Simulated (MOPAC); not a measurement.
# PM7 run of C4H8O (ethyl vinyl ether), part 2 of 2

MOPAC 23.2.5.

### 3 The doublet cation: a single-point energy at PM7

File calc.mop:

```
pm7 doublet 1scf disp uhf charge=1 threads=1 aux(precision=6)
C4H8O

C     -1.481198 1    -0.033116 1     1.674503 1
C     -0.794377 1    -0.996849 1     1.058665 1
O      0.089939 1    -0.864313 1     0.046896 1
C      0.341855 1     0.457489 1    -0.445621 1
C      1.363365 1     0.241513 1    -1.552906 1
H     -2.169436 1    -0.232515 1     2.477437 1
H     -1.423621 1     1.012623 1     1.443185 1
H     -0.833949 1    -2.065157 1     1.273284 1
H     -0.603288 1     0.886533 1    -0.821024 1
H      0.736498 1     1.077968 1     0.377528 1
H      2.274143 1    -0.234556 1    -1.165653 1
H      0.967218 1    -0.419464 1    -2.335385 1
H      1.647901 1     1.189981 1    -2.020705 1
```

Command:

```
mopac calc.mop
```

calc.out:

```text
MOPAC v23.2.5
PM7 CALCULATION RESULTS

 *  PM7        - The PM7 Hamiltonian to be used
 *  DOUBLET    - SPIN STATE DEFINED AS A DOUBLET
 *  UHF        - UNRESTRICTED HARTREE-FOCK CALCULATION
 *
 *
 *
 *                 CHARGE ON SYSTEM = +1
 *
 *
 *
 *  1SCF       - DO 1 SCF AND THEN STOP
 *  THREADS=1  - MULTI-THREADING NOT USED
 *  AUX        - OUTPUT AUXILIARY INFORMATION
 *  DISP       - PRINT DISPERSION AND HYDROGEN BOND ENERGIES
pm7 doublet 1scf disp uhf charge=1 threads=1 aux(precision=6)
 C4H8O

   ATOM   CHEMICAL          X               Y               Z
  NUMBER   SYMBOL      (ANGSTROMS)     (ANGSTROMS)     (ANGSTROMS)

     1       C         -1.48119800  *  -0.03311600  *   1.67450300  *
     2       C         -0.79437700  *  -0.99684900  *   1.05866500  *
     3       O          0.08993900  *  -0.86431300  *   0.04689600  *
     4       C          0.34185500  *   0.45748900  *  -0.44562100  *
     5       C          1.36336500  *   0.24151300  *  -1.55290600  *
     6       H         -2.16943600  *  -0.23251500  *   2.47743700  *
     7       H         -1.42362100  *   1.01262300  *   1.44318500  *
     8       H         -0.83394900  *  -2.06515700  *   1.27328400  *
     9       H         -0.60328800  *   0.88653300  *  -0.82102400  *
    10       H          0.73649800  *   1.07796800  *   0.37752800  *
    11       H          2.27414300  *  -0.23455600  *  -1.16565300  *
    12       H          0.96721800  *  -0.41946400  *  -2.33538500  *
    13       H          1.64790100  *   1.18998100  *  -2.02070500  *

          CARTESIAN COORDINATES

    NO.       ATOM           X           Y           Z

     1         C         -1.4812     -0.0331      1.6745
     2         C         -0.7944     -0.9968      1.0587
     3         O          0.0899     -0.8643      0.0469
     4         C          0.3419      0.4575     -0.4456
     5         C          1.3634      0.2415     -1.5529
     6         H         -2.1694     -0.2325      2.4774
     7         H         -1.4236      1.0126      1.4432
     8         H         -0.8339     -2.0652      1.2733
     9         H         -0.6033      0.8865     -0.8210
    10         H          0.7365      1.0780      0.3775
    11         H          2.2741     -0.2346     -1.1657
    12         H          0.9672     -0.4195     -2.3354
    13         H          1.6479      1.1900     -2.0207

           Empirical Formula: C4 H8 O  =    13 atoms

      MOLECULAR POINT GROUP   :   Cs

 DOUBLET STATE CALCULATION

          UHF CALCULATION, NO. OF ALPHA ELECTRONS =   15
                           NO. OF BETA  ELECTRONS =   14

 -------------------------------------------------------------------------------
 pm7 doublet 1scf disp uhf charge=1 threads=1 aux(precision=6)
 C4H8O

     1SCF WAS SPECIFIED, SO BFGS WAS NOT USED
     SCF FIELD WAS ACHIEVED

                              PM7 CALCULATION

          FINAL HEAT OF FORMATION =        170.73616 KCAL/MOL =     714.36011 KJ/MOL

          TOTAL ENERGY            =     -20411.42039 KCAL/MOL = ELECTRONIC ENERGY + CORE-CORE REPULSION
          ENERGY OF ATOMS         =      20582.79649 KCAL/MOL
                              SUM =        171.37611 KCAL/MOL
          DISPERSION ENERGY       =         -0.63994 KCAL/MOL
                              SUM =        170.73616 KCAL/MOL = FINAL HEAT OF FORMATION

          TOTAL ENERGY            =       -885.12296 EV
          ELECTRONIC ENERGY       =      -3256.37533 EV
          CORE-CORE REPULSION     =       2371.25237 EV
          COSMO AREA              =        121.39 SQUARE ANGSTROMS
          COSMO VOLUME            =        106.35 CUBIC ANGSTROMS

          IONIZATION POTENTIAL    =         16.755946 EV
          ALPHA SOMO LUMO (EV)    =        -16.756 -5.957
          BETA  SOMO LUMO (EV)    =        -16.897 -8.499
          NO. OF ALPHA ELECTRONS  =         15
          NO. OF BETA  ELECTRONS  =         14
          MOLECULAR WEIGHT        =         72.1066         POINT GROUP:  Cs

          MOLECULAR DIMENSIONS (Angstroms)

            Atom       Atom       Distance
            H    13    H     6     6.06868
            H     8    H     7     3.13032
            H    10    H     9     1.80782

          SCF CALCULATIONS        =          1

          WALL-CLOCK TIME         =      0.016 SECONDS
          COMPUTATION TIME        =      0.017 SECONDS

   ATOM   CHEMICAL          X               Y               Z
  NUMBER   SYMBOL      (ANGSTROMS)     (ANGSTROMS)     (ANGSTROMS)

     1       C         -1.48119800  *  -0.03311600  *   1.67450300  *
     2       C         -0.79437700  *  -0.99684900  *   1.05866500  *
     3       O          0.08993900  *  -0.86431300  *   0.04689600  *
     4       C          0.34185500  *   0.45748900  *  -0.44562100  *
     5       C          1.36336500  *   0.24151300  *  -1.55290600  *
     6       H         -2.16943600  *  -0.23251500  *   2.47743700  *
     7       H         -1.42362100  *   1.01262300  *   1.44318500  *
     8       H         -0.83394900  *  -2.06515700  *   1.27328400  *
     9       H         -0.60328800  *   0.88653300  *  -0.82102400  *
    10       H          0.73649800  *   1.07796800  *   0.37752800  *
    11       H          2.27414300  *  -0.23455600  *  -1.16565300  *
    12       H          0.96721800  *  -0.41946400  *  -2.33538500  *
    13       H          1.64790100  *   1.18998100  *  -2.02070500  *

                             CARTESIAN COORDINATES

   1    C       -1.481198000    -0.033116000     1.674503000
   2    C       -0.794377000    -0.996849000     1.058665000
   3    O        0.089939000    -0.864313000     0.046896000
   4    C        0.341855000     0.457489000    -0.445621000
   5    C        1.363365000     0.241513000    -1.552906000
   6    H       -2.169436000    -0.232515000     2.477437000
   7    H       -1.423621000     1.012623000     1.443185000
   8    H       -0.833949000    -2.065157000     1.273284000
   9    H       -0.603288000     0.886533000    -0.821024000
  10    H        0.736498000     1.077968000     0.377528000
  11    H        2.274143000    -0.234556000    -1.165653000
  12    H        0.967218000    -0.419464000    -2.335385000
  13    H        1.647901000     1.189981000    -2.020705000

           Empirical Formula: C4 H8 O  =    13 atoms

      MOLECULAR POINT GROUP   :   Cs

          ALPHA EIGENVALUES
 -39.08095 -33.77091 -32.44145 -27.81635 -26.26426 -23.64569 -22.71025 -22.61602
 -19.87903 -19.56536 -19.49587 -18.32048 -17.68687 -17.23976 -16.75595  -5.95670
  -4.97746  -2.52194  -1.65870  -1.05748  -0.74132  -0.21202  -0.17858  -0.01668
   0.28367   1.35938   1.39830   2.50789

           BETA EIGENVALUES
 -37.47189 -33.35468 -32.22750 -27.70059 -25.99958 -23.47144 -22.54743 -21.82278
 -19.58994 -19.42983 -18.66632 -18.28070 -17.62791 -16.89677  -8.49940  -4.84865
  -4.60410  -2.35819  -1.58549  -1.05221  -0.68330  -0.13519  -0.12496   0.11836
   0.33211   1.36012   1.39577   2.50735

              NET ATOMIC CHARGES AND DIPOLE CONTRIBUTIONS

  ATOM NO.   TYPE          CHARGE      No. of ELECS.   s-Pop       p-Pop
    1          C          -0.114191        4.1142     1.13509     2.97910
    2          C           0.077309        3.9227     1.14919     2.77350
    3          O           0.058164        5.9418     1.88592     4.05591
    4          C          -0.132620        4.1326     1.11478     3.01784
    5          C          -0.451940        4.4519     1.05625     3.39569
    6          H           0.217220        0.7828     0.78278
    7          H           0.194138        0.8059     0.80586
    8          H           0.227256        0.7727     0.77274
    9          H           0.176422        0.8236     0.82358
   10          H           0.176348        0.8237     0.82365
   11          H           0.184526        0.8155     0.81547
   12          H           0.184540        0.8155     0.81546
   13          H           0.202827        0.7972     0.79717
 DIPOLE           X         Y         Z       TOTAL
 POINT-CHG.    -2.225     0.387     2.429     3.317
 HYBRID        -0.017    -0.033     0.024     0.044
 SUM           -2.242     0.354     2.454     3.342

          ATOMIC ORBITAL ELECTRON POPULATIONS

     Atom    s        px        py        pz
    1  C   1.13509   0.90641   1.10337   0.96933
    2  C   1.14919   0.84092   1.09366   0.83892
    3  O   1.88592   1.35948   1.37674   1.31969
    4  C   1.11478   1.11988   0.82451   1.07345
    5  C   1.05625   1.10277   1.21177   1.08115
    6  H   0.78278
    7  H   0.80586
    8  H   0.77274
    9  H   0.82358
   10  H   0.82365
   11  H   0.81547
   12  H   0.81546
   13  H   0.79717

                    (SZ)    =    0.500000
                    (S**2)  =    0.792376

          ATOMIC ORBITAL SPIN POPULATIONS

    Atom   Total    s     px     py     pz
         Atomic
    1  C  0.6475  0.014  0.336  0.025  0.272
    2  C -0.0937 -0.008 -0.039 -0.011 -0.036
    3  O  0.4758  0.012  0.241  0.026  0.197
    4  C -0.0273 -0.003 -0.000 -0.021 -0.003
    5  C  0.0003  0.000  0.000 -0.000  0.000
    6  H -0.0187 -0.019
    7  H -0.0184 -0.018
    8  H  0.0018  0.002
    9  H  0.0173  0.017
   10  H  0.0172  0.017
   11  H -0.0001 -0.000
   12  H -0.0001 -0.000
   13  H -0.0016 -0.002

 *                    *
 * JOB ENDED NORMALLY *
 *                    *

 TOTAL JOB TIME:             0.02 SECONDS

 == MOPAC DONE ==
```

It took 0.04 s on 1 thread of Arm Neoverse N1, shared host.

### 4 Summary of results

The summary covers parts 1 to 2.

Level: PM7.

| quantity | value |
| --- | --- |
| run 2, PM7: heat of formation | -35.8 kcal/mol |
| run 2, PM7: lowest harmonic wavenumber | 76 cm⁻¹ |
| run 2, PM7: highest harmonic wavenumber | 2805 cm⁻¹ |
| run 2, PM7: zero-point energy | 274.0 kJ/mol |
| doublet cation: total energy | -32.52767 Eh |
| doublet cation: HOMO energy (over α and β) | -16.76 eV |
| doublet cation: LUMO energy (over α and β) | -8.50 eV |
| doublet cation: dispersion energy | -2.68 kJ/mol |
| doublet cation: heat of formation | 170.7 kcal/mol |
| doublet cation: ⟨S²⟩ | 0.792 |
| vertical ionisation energy (to the doublet cation) | 8.955 eV |

**Reading.** The vertical ionisation energy comes to 8.96 eV (207 kcal/mol). All 33 modes (run 2, PM7) are real, so the shape is a minimum at this level.
